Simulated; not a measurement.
Chalcopyrite CuGaS₂ was calculated with PBEsol (PAW).

Run with plane-wave cutoff 520 eV, 10×10×10 k mesh, Fermi–Dirac smearing 0.01 eV, no spin polarisation, scalar-relativistic PAW data made under PBE.

On both sides of the equilibrium volume: at 17.903 Å³/atom the pressure is 1.87 GPa and the direct gap at Γ 0.908 eV; at 18.634 Å³/atom they are -1.66 GPa and 0.705 eV. The fitted bulk modulus is 88.0 GPa.

**Question.** Work out the volume deformation potential of this gap and its pressure coefficient, in two ways.

**Answer.** a_V = dE_g/d ln V = (0.705 − 0.908)/ln(18.634/17.903) = -5.07 eV. Since dP = −B d ln V, dE_g/dP = −a_V/B = 58 meV/GPa. Straight from the pressures: (0.908 − 0.705)/(1.87 − (-1.66)) = 58 meV/GPa. At this level and over this range the gap at Γ widens under pressure.

Spin–orbit coupling is not included.

Note: the bulk modulus comes from volumes at which shape and atoms were relaxed.
